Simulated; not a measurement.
A nudged elastic band was laid between two geometries of AlH6N (8 atoms, charge 0, multiplicity 1).

Method: RKS PBE0-D4/def2-SVP.

```yaml
movable_images: 5
climbing_image: yes
spring: 5.0 eV/Å²
optimiser: quadratic models (default)
start_path: through a guess of the saddle point
force_threshold: 0.05 eV/Å
iteration_limit: 60
end_points: relaxed
```

Image 0:

```xyz
8
Properties=species:S:1:pos:R:3
Al 0.017 -0.044 0.166
H 0.154 0.799 1.527
H 1.306 -0.122 -0.790
H -1.429 -0.095 -0.532
N 0.072 -1.961 0.956
H -0.081 -2.669 0.235
H 0.974 -2.161 1.392
H -0.646 -2.093 1.669
```

Image 6:

```xyz
8
Properties=species:S:1:pos:R:3
Al 0.094 -0.675 -0.172
H -0.476 0.586 1.994
H 1.373 0.263 -0.244
H -1.350 -0.236 -0.666
N 0.316 -2.346 0.388
H -0.413 -3.049 0.431
H 1.199 -2.748 0.682
H -0.376 -0.140 2.209
```

(1) What changes between the two ends?

(2) Give the energies along the band, and the barrier.

(3) What is the geometry of the highest image?

(4) What are the harmonic wavenumbers there?

Results:

(1) Bonds broken: Al1–H2, N5–H8. Bonds formed: H2–H8. AlH6N becomes AlH4N + H2.

(2) The forces met the threshold. The highest image is number 4 of 0 to 6, 1.35 eV above the first end and 0.67 eV above the last; the last end lies 0.68 eV above the first. A vibrational analysis at the climbing image gives one clearly imaginary mode, 1175i cm⁻¹: a first-order saddle point. The orbitals stay closed-shell, which can raise the energy where a bond breaks towards radicals; this wasn't checked here.

| image | path coordinate (Å) | energy (eV) | Al1–H2 (Å) | N5–H8 (Å) | H2–H8 (Å) |
| --- | --- | --- | --- | --- | --- |
| 0 | 0.00 | 0.00 | 1.61 | 1.02 | 3.00 |
| 1 | 0.67 | 0.02 | 1.61 | 1.02 | 2.84 |
| 2 | 1.35 | 0.04 | 1.61 | 1.02 | 2.60 |
| 3 | 2.02 | 0.34 | 1.64 | 1.04 | 1.79 |
| 4 | 2.69 | 1.35 | 1.83 | 1.44 | 0.99 |
| 5 | 3.46 | 0.77 | 2.32 | 2.26 | 0.77 |
| 6 | 4.23 | 0.68 | 2.57 | 2.94 | 0.76 |

(3) 
```xyz
8
Properties=species:S:1:pos:R:3
Al 0.014 -0.348 -0.040
H -0.274 0.043 1.729
H 1.392 0.335 -0.432
H -1.367 -0.122 -0.790
N 0.182 -2.052 0.799
H -0.546 -2.760 0.738
H 1.078 -2.507 0.958
H -0.111 -0.935 1.660
```

(4) 1175i, 284, 413, 579, 616, 620, 732, 752, 761, 934, 1441, 1512, 1834, 1875, 1937, 1943, 3571, 3671 cm⁻¹.

Run time: 110 s on 1 thread of Arm Neoverse V2, on a shared host, peak memory 0.094 GiB.
